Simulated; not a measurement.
in.yaml

```yaml
crystal:
  periodic: [false, false, false]
  atoms:
    - {symbol: B, position_ang: [0.000000, 0.000000, 0.822294]}
    - {symbol: Be, position_ang: [0.000000, 0.000000, -1.050867]}
    - {symbol: H, position_ang: [0.000000, 1.003181, 1.484150]}
    - {symbol: H, position_ang: [0.000000, -1.003180, 1.484150]}
    - {symbol: H, position_ang: [0.000000, 0.000000, -2.392096]}
basis:
  gaussian: {orbitals: def2-mTZVP}
correlation: {active_space: {window: {electrons: 2, orbitals: 2}, states: [{multiplicity: 2, weights: [1, 1, 1, 1, 1, 1, 1, 1, 1, 1, 1, 1, 1, 1, 1, 1, 1, 1, 1, 1, 1, 1, 1, 1, 1, 1, 1, 1, 1, 1]}]}}
```

```sh
$ dft run in.yaml --threads 1 --pin off --events-out ev --progress --plain --max-ram 2393MiB
```

(1) One thing in this input was set wrong on purpose, beside settings that are merely unusual. What is the gravest fault, and what does the program do?

Results:

(1) Impossible set of states or weights. How the run ends: stopped by an error.
```
730 factors; integrals over basis functions are off by at most 2.3e-7 eV
mean field evaluation 1: about -1114.9353 eV, gradient 1.2e1 eV
mean field evaluation 2: about -1114.9344 eV, gradient 1.2e1 eV
mean field evaluation 4: about -1115.7223 eV, gradient 3.2e-1 eV
mean field evaluation 8: about -1115.7227 eV, gradient 6.8e-5 eV
mean field -1115.72265390 eV, -41.0020512670 hartree, gradient 1.7e-6 eV, S^2 0.000000; 0 other end points of the search recorded, 0 dependent functions left out
reference -1115.72265390 eV, -41.0020512670 hartree; 6, 6 occupied and 33, 33 virtual orbitals, 730 factors
Error: 2 electrons in 2 orbitals have no state of multiplicity 2
```

Cost: the calculation behind this (5 atoms in its input) lasted 0.27 s of wall time on one thread of Arm Neoverse V1. The host was shared with other jobs. The program was a development build.
